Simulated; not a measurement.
Input file:

```yaml
crystal:
  periodic: [false, false, false]
  atoms:
    - {symbol: Si, position_ang: [0.000000, 0.000000, -3.368311]}
    - {symbol: Al, position_ang: [0.000000, 0.000000, -1.034844]}
    - {symbol: H, position_ang: [0.000000, 0.000000, 4.403156]}
basis:
  gaussian: {orbitals: 6-31G}
magnetization: {spin_polarized: true, initial_magnetization: 2}
correlation: {method: ccsdtq, electrons: outside_noble_gas}
```

```sh
$ dft run in.yaml --threads 1 --pin off --events-out ev --progress --plain --max-ram 2393MiB
```

Output:

```
531 factors; integrals over basis functions are off by at most 1.0e-7 eV
mean field evaluation 1: about -14447.5931 eV, gradient 8.7e0 eV
mean field evaluation 2: about -14447.5953 eV, gradient 8.7e0 eV
mean field evaluation 4: about -14448.2076 eV, gradient 7.2e0 eV
mean field evaluation 8: about -14453.6694 eV, gradient 6.7e0 eV
mean field evaluation 16: about -14455.3755 eV, gradient 7.0e-6 eV
mean field evaluation 32: about -14454.2910 eV, gradient 2.4e-1 eV
mean field evaluation 64: about -14455.3755 eV, gradient 9.8e-6 eV
mean field evaluation 96: about -14453.8367 eV, gradient 1.1e-1 eV
mean field evaluation 128: about -14453.9961 eV, gradient 1.0e0 eV
mean field evaluation 160: about -14454.3705 eV, gradient 2.5e0 eV
...
cycle  42  -2.02740020 eV  change    2.5e-7 eV  update   4.1e-6
cycle  43  -2.02740020 eV  change    5.4e-9 eV  update   3.6e-6
cycle  44  -2.02740004 eV  change    1.6e-7 eV  update   2.9e-6
cycle  45  -2.02740017 eV  change   -1.3e-7 eV  update   1.7e-6
cycle  46  -2.02740004 eV  change    1.3e-7 eV  update   1.4e-6
cycle  47  -2.02739995 eV  change    9.3e-8 eV  update   8.9e-7
cycle  48  -2.02740029 eV  change   -3.4e-7 eV  update   1.4e-6
cycle  49  -2.02740044 eV  change   -1.5e-7 eV  update   1.1e-6
cycle  50  -2.02740082 eV  change   -3.8e-7 eV  update   1.3e-6
cycle  51  -2.02740082 eV  change    6.5e-9 eV  update   8.6e-7
Total energy: -14457.40289949 eV, -531.2997569767 hartree
```

For the same geometry and basis full CI lies 0.7 meV higher.

Ran on 1 thread of Arm Neoverse V1, shared host: 47 s wall, 0.21 GiB peak host memory.
